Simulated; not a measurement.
**BH6N: harmonic frequencies at the relaxed geometry**

At which frequencies does BH6N vibrate? Aim: harmonic frequencies at the relaxed geometry, for BH6N, run from a script. SMILES: [NH3+][BH3-].

Program: an electronic-structure code, driven from Python. Level of theory: MP2/def2-SVP. These are calculated values, not measurements.

## 1. The structure

Bond lengths: N1–B2 1.533 Å, N1–H3 1.045 Å, N1–H4 1.045 Å, N1–H5 1.045 Å, B2–H6 1.192 Å, B2–H7 1.192 Å, B2–H8 1.192 Å. Angles: N1–B2–H6 109.8°, N1–B2–H7 109.8°, N1–B2–H8 109.8°, H6–B2–H7 109.2°, H6–B2–H8 109.2°, H7–B2–H8 109.2°, B2–N1–H3 109.5°, B2–N1–H4 109.5°, B2–N1–H5 109.5°, H3–N1–H4 109.5°, H3–N1–H5 109.5°, H4–N1–H5 109.5°.

No structure file is read: the coordinates are typed or built in the script.

## 2. The script

freq_bh6n.py

```python
# -*- coding: utf-8 -*-
"""Vibrations and zero-point energy of BH6N."""

import itertools

import dft as az
from ase import Atoms
from ase.data import atomic_numbers, covalent_radii
from ase.thermochemistry import IdealGasThermo
import numpy as np

BASIS_SET = "def2-SVP"
LEVEL = "mp2"

atoms = Atoms(["N", "B", "H", "H", "H", "H", "H", "H"], positions=[
    (-0.7797, -0.1084, 0.0151),
    (0.7386, 0.1027, -0.0143),
    (-1.2082, 0.5424, 0.7112),
    (-0.9886, -1.0957, 0.2863),
    (-1.1762, 0.0841, -0.9323),
    (0.9835, 1.228, -0.3233),
    (1.2336, -0.6375, -0.8072),
    (1.1971, -0.1156, 1.0645),
])
geometry = az.Crystal.molecule_from_ase(atoms)

job = (
    geometry.calculation()
    .basis(gaussian=BASIS_SET)
    .correlation(LEVEL)
)
symbols = [site.symbol for site in geometry.cartesian_sites]
start = np.array([site.position_ang for site in geometry.cartesian_sites], dtype=float)
data = job.relax(force_tolerance=0.003, max_steps=100).run(threads=1).report
end = np.array(data["positions_ang"])

# pairs closer than 1.2 times the sum of covalent radii, before or after
radius = [covalent_radii[atomic_numbers[s]] for s in symbols]
span = lambda where, i, j: np.linalg.norm(where[i] - where[j])
bonded = [(i, j) for i, j in itertools.combinations(range(len(symbols)), 2) if min(span(start, i, j), span(end, i, j)) < 1.2 * (radius[i] + radius[j])]
print("pair        before    after (A)")
for i, j in bonded:
    print(f"{symbols[i]}{i}-{symbols[j]}{j}".ljust(10), f"{span(start, i, j):8.4f} {span(end, i, j):8.4f}")
for first, second in list(itertools.combinations(bonded, 2)):
    shared = set(first) & set(second)
    if shared and symbols[(j := shared.pop())] != "H":
        i, k = sorted((set(first) | set(second)) - {j})
        u, v = end[i] - end[j], end[k] - end[j]
        angle = np.degrees(np.arccos(np.clip(u @ v / np.linalg.norm(u) / np.linalg.norm(v), -1, 1)))
        print(f"final angle {symbols[i]}{i}-{symbols[j]}{j}-{symbols[k]}{k}: {angle:.2f} deg")

# frequencies need a stationary point, so they are taken at the relaxed geometry
minimum = az.Crystal.molecule()
for symbol, place in zip(symbols, end):
    minimum = minimum.atom(symbol, place.tolist())
vibrating = (
    minimum.calculation()
    .basis(gaussian=BASIS_SET)
    .correlation(LEVEL)  # correlation on top of the mean field
    .phonons(temperatures=(298.15, 498.15, 100))
)
vib = vibrating.run(threads=1).report["vibrations"]
sums = vib["harmonic_sums"]
modes = [m["omega_inv_cm"] for m in sums["modes_at_gamma"] if m["rigid_motion"] == "no"]
print("frequencies (1/cm):", " ".join(f"{w:.0f}" for w in modes))
print("imaginary modes:", sum(w < 0 for w in modes), " zero-point energy:", round(sums["zero_point_energy_ev"], 4), "eV")
# rigid rotor and ideal gas, symmetry number taken as one
gas = IdealGasThermo(vib_energies=[w / 8065.544 for w in modes if w > 0], geometry="linear" if len(modes) == 3 * len(symbols) - 5 else "nonlinear",
                     atoms=Atoms(symbols, positions=end), symmetrynumber=1, spin=0.0)
print(f"H(298 K) - E = {gas.get_enthalpy(298.15, verbose=False):.4f} eV")
print(f"S(298 K, 1 bar) = {96485.33 * gas.get_entropy(298.15, 1e5, verbose=False):.1f} J/(mol K) with symmetry number 1")
```

## 3. Running it

Started as:

```bash
$ python freq_bh6n.py
```

What it wrote:

```text
pair        before    after (A)
N0-B1        1.5332   1.6468
N0-H2        1.0448   1.0206
N0-H3        1.0450   1.0206
N0-H4        1.0449   1.0206
B1-H5        1.1924   1.2203
B1-H6        1.1923   1.2203
B1-H7        1.1923   1.2203
final angle B1-N0-H2: 111.23 deg
final angle B1-N0-H3: 111.23 deg
final angle B1-N0-H4: 111.23 deg
final angle N0-B1-H5: 104.87 deg
final angle N0-B1-H6: 104.87 deg
final angle N0-B1-H7: 104.87 deg
final angle H2-N0-H3: 107.65 deg
final angle H2-N0-H4: 107.65 deg
final angle H3-N0-H4: 107.65 deg
final angle H5-B1-H6: 113.66 deg
final angle H5-B1-H7: 113.66 deg
final angle H6-B1-H7: 113.66 deg
frequencies (1/cm): 290 654 654 700 1087 1087 1213 1213 1219 1328 1653 1653 2490 2579 2579 3515 3657 3657
imaginary modes: 0  zero-point energy: 1.9358 eV
H(298 K) - E = 2.0638 eV
S(298 K, 1 bar) = 247.7 J/(mol K) with symmetry number 1
```

Run time: 23 s. Hardware: 1 thread of Arm Neoverse V2, shared host; peak memory 0.24 GiB.

## 4. The runs side by side

The 2 runs, in the order started:

| run | kind of run | energy from run 1 (eV) | SCF cycles in all | CPU time (s) |
| --- | --- | --- | --- | --- |
| 1 | relaxation | 0.0000 | 75 | 5.6 |
| 2 | phonons | 0.0000 | 261 | 17 |

## 5. The relaxation of run 1, step by step

The steps of the relaxation:

| step | E - E(step 1) (eV) | largest force component (eV/Å) |
| --- | --- | --- |
| 1 | 0.0000 | 2.0722 |
| 2 | -0.1869 | 1.0974 |
| 3 | -0.2256 | 0.2424 |
| 4 | -0.2265 | 0.1465 |
| 5 | -0.2274 | 0.0337 |
| 6 | -0.2274 | 0.0039 |
| 7 | -0.2274 | 0.0000 |

Step 1 is the start.

Before: Bond lengths: N1–B2 1.533 Å, N1–H3 1.045 Å, N1–H4 1.045 Å, N1–H5 1.045 Å, B2–H6 1.192 Å, B2–H7 1.192 Å, B2–H8 1.192 Å. Angles: N1–B2–H6 109.8°, N1–B2–H7 109.8°, N1–B2–H8 109.8°, H6–B2–H7 109.2°, H6–B2–H8 109.2°, H7–B2–H8 109.2°, B2–N1–H3 109.5°, B2–N1–H4 109.5°, B2–N1–H5 109.5°, H3–N1–H4 109.5°, H3–N1–H5 109.5°, H4–N1–H5 109.5°.

After: Bond lengths: N1–B2 1.647 Å, N1–H3 1.021 Å, N1–H4 1.021 Å, N1–H5 1.021 Å, B2–H6 1.220 Å, B2–H7 1.220 Å, B2–H8 1.220 Å. Angles: N1–B2–H6 104.9°, N1–B2–H7 104.9°, N1–B2–H8 104.9°, H6–B2–H7 113.7°, H6–B2–H8 113.7°, H7–B2–H8 113.7°, B2–N1–H3 111.2°, B2–N1–H4 111.2°, B2–N1–H5 111.2°, H3–N1–H4 107.7°, H3–N1–H5 107.7°, H4–N1–H5 107.7°.

## 6. Vibrations

Frequencies (cm⁻¹; negative: imaginary): 290, 654, 654, 700, 1087, 1087, 1213, 1213, 1219, 1328, 1653, 1653, 2490, 2579, 2579, 3515, 3657, 3657.

## 7. What came out

```
                             quantity        value
                        runs compared            2
     moves of the relaxation of run 1            6
               energy gained in run 1     0.227 eV
last largest force component of run 1  0.0000 eV/Å
                    highest frequency    3657 cm⁻¹
                      imaginary modes            0
                    zero-point energy     1.936 eV
```

Run 1: After 6 moves the largest shift is 0.099 Å, of atom 2 (B). All frequencies are real, so the geometry is a minimum. The values are harmonic; measured fundamentals also hold anharmonic shifts, mostly downward for stretches. The frequencies are harmonic and unscaled, in a modest basis. The entropy takes a symmetry number of 1; a symmetric molecule's is lower by R ln(sigma).
